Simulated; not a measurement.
# BH2OP: composite energy at a relaxed geometry

A script is to give a composite energy at a relaxed geometry; the system is BH2OP. SMILES: B1OP1.

All numbers are computed with the Python package of the program. The levels of theory stand in the script.

**1. Starting point**

Bond lengths: B1–O2 1.504 Å, B1–P3 2.018 Å, O2–P3 1.680 Å, B1–H4 1.143 Å, P3–H5 1.481 Å. Angles: B1–O2–P3 78.4°, O2–B1–P3 54.7°, O2–B1–H4 146.5°, P3–B1–H4 134.2°, B1–P3–O2 46.9°, B1–P3–H5 90.5°, O2–P3–H5 94.0°.

No structure file is read: the coordinates are typed or built in the script.

**2. Script**

run_composite.py

```python
# -*- coding: utf-8 -*-
"""Relax BH2OP cheaply, then refine its energy."""

import itertools

import dft as az
from ase.data import atomic_numbers, covalent_radii
import numpy as np

GEOMETRY = """
B    -0.29640   -0.80040   -0.11930
O    -0.74850    0.31530    0.78150
P     0.23110    1.13820   -0.30800
H    -0.60900   -1.61650   -0.85610
H     1.47270    0.88980    0.46050
"""


def main():
    system = az.Crystal.molecule()
    for line in GEOMETRY.strip().splitlines():
        symbol, *xyz = line.split()
        system = system.atom(symbol, [float(v) for v in xyz])

    job = system.calculation().basis(gaussian="def2-SVP").functional("r2SCAN", dispersion="d4")
    symbols = [site.symbol for site in system.cartesian_sites]
    start = np.array([site.position_ang for site in system.cartesian_sites], dtype=float)
    summary = job.relax(force_tolerance=0.01).run(threads=1).report
    end = np.array(summary["positions_ang"])
    # pairs closer than 1.2 times the sum of covalent radii, before or after
    radius = [covalent_radii[atomic_numbers[s]] for s in symbols]
    span = lambda where, i, j: np.linalg.norm(where[i] - where[j])
    bonded = [(i, j) for i, j in itertools.combinations(range(len(symbols)), 2) if min(span(start, i, j), span(end, i, j)) < 1.2 * (radius[i] + radius[j])]
    print("pair        before    after (A)")
    for i, j in bonded:
        print(f"{symbols[i]}{i}-{symbols[j]}{j}".ljust(10), f"{span(start, i, j):8.4f} {span(end, i, j):8.4f}")

    minimum = az.Crystal.molecule()
    for symbol, place in zip(symbols, end):
        minimum = minimum.atom(symbol, place.tolist())
    at_minimum = minimum.calculation()
    # MP2 extrapolated to the basis limit, plus the small-basis difference CCSD(T) - MP2
    level = lambda method, basis: at_minimum.basis(gaussian=basis).correlation(method).run(threads=1).report
    small, large, cluster = level("mp2", "cc-pVDZ"), level("mp2", "cc-pVTZ"), level("ccsd_t", "cc-pVDZ")
    corr = lambda each: (each["free_energy_ev"] - each["reference_energy_ev"]) / 27.211386246
    mp2_limit = (27 * corr(large) - 8 * corr(small)) / 19
    pieces = {"HF / cc-pVTZ": large["reference_energy_ev"] / 27.211386246, "MP2 correlation, DZ-TZ limit": mp2_limit, "CCSD(T) - MP2 / cc-pVDZ": corr(cluster) - corr(small)}
    for name, value in pieces.items():
        print(f"{name:32s} {value:14.6f} Ha")
    print(f"{'sum':32s} {sum(pieces.values()):14.6f} Ha")
    print("T1 diagnostic", round(cluster["correlation"]["coupled_cluster"]["t1_diagnostic"], 4))


if __name__ == "__main__":
    main()
```

**3. What the engine is handed**

The package turns the script's settings into the engine's input (first run):

```yaml
crystal:
  periodic: [false, false, false]
  atoms:
    - { symbol: B, position_ang: [-0.2964, -0.8004, -0.1193] }
    - { symbol: O, position_ang: [-0.7485, 0.3153, 0.7815] }
    - { symbol: P, position_ang: [0.2311, 1.1382, -0.308] }
    - { symbol: H, position_ang: [-0.609, -1.6165, -0.8561] }
    - { symbol: H, position_ang: [1.4727, 0.8898, 0.4605] }
basis:
  gaussian:
    orbitals: def2-SVP
hamiltonian:
  xc: r2scan
  dispersion: d4
relax:
  f_tol: 0.01
```

**4. Launch**

Started as:

```bash
$ python run_composite.py
```

What it wrote:

```text
pair        before    after (A)
B0-O1        1.5035   1.3182
B0-P2        2.0179   1.8873
B0-H3        1.1431   1.1974
O1-P2        1.6804   1.8408
P2-H4        1.4812   1.4397
HF / cc-pVTZ                        -441.494665 Ha
MP2 correlation, DZ-TZ limit          -0.523910 Ha
CCSD(T) - MP2 / cc-pVDZ               -0.041215 Ha
sum                                 -442.059790 Ha
T1 diagnostic 0.0201
```

Run time: 26 s. Hardware: 1 thread of Arm Neoverse V1, shared host; peak memory 0.24 GiB.

A comment line of the script is reworded here; the code is as run.

**5. The relaxation of run 0, step by step**

Relaxation path:

| step | E - E(step 1) (eV) | largest force component (eV/Å) |
| --- | --- | --- |
| 1 | 0.0000 | 7.5189 |
| 2 | -1.1046 | 3.0138 |
| 3 | -1.4282 | 0.6861 |
| 4 | -1.4653 | 0.2963 |
| 5 | -1.4665 | 0.1300 |
| 6 | -1.4652 | 0.1128 |
| 7 | -1.4684 | 0.0189 |
| 8 | -1.4684 | 0.0115 |
| 9 | -1.4684 | 0.0072 |

Step 1 is the start. Step 6 was tried and not accepted.

Before: Bond lengths: B1–O2 1.504 Å, B1–P3 2.018 Å, O2–P3 1.680 Å, B1–H4 1.143 Å, P3–H5 1.481 Å. Angles: B1–O2–P3 78.4°, O2–B1–P3 54.7°, O2–B1–H4 146.5°, P3–B1–H4 134.2°, B1–P3–O2 46.9°, B1–P3–H5 90.5°, O2–P3–H5 94.0°.

After: Bond lengths: B1–O2 1.318 Å, B1–P3 1.887 Å, O2–P3 1.841 Å, B1–H4 1.197 Å, P3–H5 1.440 Å. Angles: B1–O2–P3 71.2°, O2–B1–P3 67.4°, O2–B1–H4 135.6°, P3–B1–H4 157.0°, B1–P3–O2 41.4°, B1–P3–H5 95.0°, O2–P3–H5 96.0°.

Run 0 is this relaxation; the runs after it count from 1.

**6. The runs side by side**

The 3 runs, in the order started:

| run | basis | method | energy (eV) | iterations in all | CPU time (s) |
| --- | --- | --- | --- | --- | --- |
| 1 | cc-pVDZ | mp2 | -12022.8083 | 12 | 0.38 |
| 2 | cc-pVTZ | mp2 | -12026.8235 | 11 | 1.3 |
| 3 | cc-pVDZ | ccsd_t | -12023.9298 | 18 | 1 |

**7. Outcome**

| quantity | value |
| --- | --- |
| T1 diagnostic | 0.0201 |
| composite energy | -442.059790 Ha |
| runs compared | 3 |

All 3 runs converged, in 11 to 18 cycles. Run 0: The relaxation took 7 moves; the largest shift is 0.294 Å, of atom 1 (B). Caveats:
- The sum leaves out core correlation, relativity, the Hartree-Fock basis error and zero-point energy; a DZ-TZ extrapolation is rough.
- Inner cores stay frozen, so this is valence correlation.
- For Al to Cl the sets with a tight d function, cc-pV(X+d)Z, are usual.
- An extrapolation from small basis sets is rough.
